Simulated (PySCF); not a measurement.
# HNO3 (peroxynitrous acid) at 6 levels

Aim: a comparison of 6 runs (HF/STO-3G, HF/3-21G, B3LYP/6-31G*, B3LYP/6-311+G**, BHLYP/6-311+G**, M06-2X/6-311+G**) of HNO3 (peroxynitrous acid). Input form: a Python script.

The calculation is run with PySCF 2.14.0.

1 further run of the same task is left out (set aside as unsound or not needed). Runs told in other sessions of the task aren't counted.

## 1. The system as given

HNO3: 5 atoms, total charge 0, spin state singlet. SMILES: `O=NOO`. The coordinates come from a GFN2-xTB relaxation. This is one conformer, not always the lowest.

Bond lengths: O1–N2 1.201 Å, N2–O3 1.273 Å, O3–O4 1.436 Å, O4–H5 0.984 Å. Angles: O1–N2–O3 119.9°, N2–O3–O4 119.3°, O3–O4–H5 102.4°.

## 2. A single-point energy at HF/STO-3G (run 1)

File calc.py:

```python
from pyscf import gto

mol = gto.M(
    atom='''
O    0.065910  -0.913420   1.047340
N   -0.887330  -0.616080   0.379900
O   -0.768700   0.249290  -0.545570
O    0.510450   0.860430  -0.776300
H    1.079670   0.419780  -0.105350
''',
    basis='sto-3g',
    charge=0,
    verbose=4,
    spin=0,
    max_memory=1860,
)

calc0 = mol.RHF()
calc0.conv_tol = 1e-10
calc0.kernel()
if not calc0.converged:
    calc0 = calc0.newton().run(calc0.mo_coeff, calc0.mo_occ)

e_tot = calc0.e_tot
print('E = %.10f Eh' % e_tot)
```

Started as:

```sh
OMP_NUM_THREADS=1 python calc.py
```

The program printed:

```text
PySCF version 2.14.0

[... 61 lines left out ...]
converged SCF energy = -275.681854235716
E = -275.6818542357 Eh
```

It took 0.62 s on 1 thread of Arm Neoverse V2, shared host; peak memory 0.11 GiB.

## 3. A single-point energy at HF/3-21G (run 2)

File run.py:

```python
# peroxynitrous acid
from pyscf import gto, scf

molecule = gto.M(
    atom='''
O    0.065910  -0.913420   1.047340
N   -0.887330  -0.616080   0.379900
O   -0.768700   0.249290  -0.545570
O    0.510450   0.860430  -0.776300
H    1.079670   0.419780  -0.105350
''',
    max_memory=1860,
    basis='3-21g',
    charge=0,
    verbose=4,
)

myscf = scf.RHF(molecule)
myscf.conv_tol = 1e-10
myscf.kernel()
if not myscf.converged:
    myscf = myscf.newton().run(myscf.mo_coeff, myscf.mo_occ)

e_final = myscf.e_tot
print('Final energy', e_final)
```

Started as:

```sh
OMP_NUM_THREADS=1 python run.py
```

The program printed:

```text
PySCF version 2.14.0

[... 65 lines left out ...]
converged SCF energy = -277.802989335615
Final energy -277.80298933561494
```

Wall time 0.54 s (1 thread of Arm Neoverse V2, shared host); peak memory 0.099 GiB.

Runs 3 to 5 aren't shown in full; the table further down has their settings and results.

## 4. The energy at M06-2X/6-311+G(d,p) (run 6)

File job.py:

```python
from pyscf import gto, dft

mol = gto.M(
    atom='''
O      0.124552    -1.726114     1.979186
N     -1.676811    -1.164222     0.717907
O     -1.452632     0.471090    -1.030978
O      0.964611     1.625977    -1.466994
H      2.040281     0.793269    -0.199083
''',
    max_memory=1860,
    verbose=3,
    basis='6-311+g**',
    spin=0,
    unit='bohr',
)

calc0 = dft.RKS(mol)
calc0.xc = 'm06-2x'
calc0.conv_tol = 1e-10
calc0.grids.level = 5
calc0.kernel()
if not calc0.converged:
    calc0 = calc0.newton().run(calc0.mo_coeff, calc0.mo_occ)

e_final = calc0.e_tot
print('Final energy', e_final)
```

Started as:

```sh
OMP_NUM_THREADS=1 python job.py
```

The program printed:

```text
converged SCF energy = -280.80278961058
Final energy -280.8027896105797
```

Run time: 31 s. Hardware: 1 thread of Arm Neoverse V2, shared host; peak memory 0.5 GiB.

## 5. All runs side by side

| run | level | integration grid | energy (Eh) | dipole moment (D) | HOMO energy (eV) | LUMO energy (eV) | wall time |
| --- | --- | --- | --- | --- | --- | --- | --- |
| 1 | HF/STO-3G | – | -275.681854 | 1.42 | -9.96 | 5.82 | 0.62 s |
| 2 | HF/3-21G | – | -277.802989 | 1.41 | -13.08 | 2.30 | 0.54 s |
| 3 | B3LYP/6-31G* (spherical functions) | 5 | -280.818624 | 0.90 | -8.27 | -2.30 | 8.1 s |
| 4 | B3LYP/6-311+G** | 5 | -280.920691 | 0.91 | -8.82 | -2.89 | 14 s |
| 5 | BHLYP/6-311+G** | 5 | -280.753483 | 0.96 | -10.74 | -1.31 | 15 s |
| 6 | M06-2X/6-311+G** | 5 | -280.802790 | 0.96 | -10.73 | -1.33 | 31 s |

## 6. Results

| quantity | value |
| --- | --- |
| run 6: total energy | -280.80279 Eh |
| run 6: dipole moment | 0.96 D |
| run 6: HOMO energy | -10.73 eV |
| run 6: LUMO energy | -1.33 eV |
| run 6: HOMO–LUMO gap | 9.41 eV |

In words: The dipole moment (its size) runs from 0.90 D (B3LYP/6-31G*) to 1.42 D (HF/STO-3G). The two ends differ in method and basis. The HOMO–LUMO gap runs from 5.94 eV (B3LYP/6-311+G**) to 15.77 eV (HF/STO-3G). Totals of different functionals can't be ranked against each other. In run 1 the basis is minimal, so the values are rough. All runs together took 69 s, the longest 31 s.
